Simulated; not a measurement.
The gradient vanishes at this geometry of acetylene.

```xyz
4

C     -0.5574     0.0721    -0.1980
C      0.5576    -0.0720     0.1976
H     -1.5522     0.2007    -0.5504
H      1.5520    -0.2008     0.5507
```
Charge 0, spin multiplicity 1.

Q: Minimum or saddle, according to CAM-B3LYP/def2-TZVP, unrestricted?

A: Minimum. Modes (cm⁻¹): 681, 681, 778, 778, 2106, 3425 (the lowest ones). No other multiplicity that converged ends lower. At this point <S²> = 0.00.
